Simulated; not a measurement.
Job for the program: R-RI-MP2/aug-cc-pV(Q+d)Z on Cl2H2 (a complex), monomers drawn apart or pushed together. Files ending in .json are basis or fitting sets from the Basis Set Exchange.

Input:
```yaml
crystal:
  periodic: [false, false, false]
  atoms:
    - {symbol: Cl, position_ang: [0.16152269, 0.47010764, 0.07032463]}
    - {symbol: H, position_ang: [-0.60971618, -0.44580183, -0.39279105]}
    - {symbol: Cl, position_ang: [-0.91224685, -1.36371737, 4.31131518]}
    - {symbol: H, position_ang: [-0.49270457, -0.71830348, 3.27839570]}
basis:
  gaussian:
    orbitals: aug-cc-pV_Q+d_Z.json
    fitting: {mean_field: def2-universal-JKFIT, correlation: aug-cc-pVQZ-RIFIT.json}
magnetization: {spin_polarized: false}
correlation: {method: mp2, electrons: outside_noble_gas}
scf: {lower_state_search: off}
```

Output:

```
WARN dft: RAYON_NUM_THREADS=1 ignored (pool sized by the plan → 1); use --threads N
Functional definition: HF
these checks for a lower state are left out or cut short: stability, starts, cluster_reference, orbital_swaps, neighbouring_geometries, increment
integrals: 0.22 GiB planned
292 factors; integrals over basis functions are off by at most 5.5e0 eV
mean field: 0.39 GiB planned
mean field evaluation 1: about -25039.7964 eV, gradient 1.4e1 eV
mean field evaluation 2: about -25040.4831 eV, gradient 6.0e0 eV
mean field evaluation 4: about -25040.5817 eV, gradient 5.1e-1 eV
mean field -25040.58409242 eV, -920.2244922788 hartree, gradient 1.6e-6 eV, S^2 0.000000; 0 other end points of the search recorded, 0 dependent functions left out
10 core orbitals not correlated
548 factors; their error is unknown
reference -25040.58409242 eV, -920.2244922788 hartree; 8, 8 occupied and 252, 252 virtual orbitals, 548 factors
second order -12.27902031 eV of doubles, -0.00000000 eV of singles
Total energy: -25052.86311273 eV, -920.6757379522 hartree
Checks for a lower state left out: stability, starts, cluster_reference, orbital_swaps, neighbouring_geometries, increment
```

The run converged.

Cost: around 1.8 core-seconds (rough).
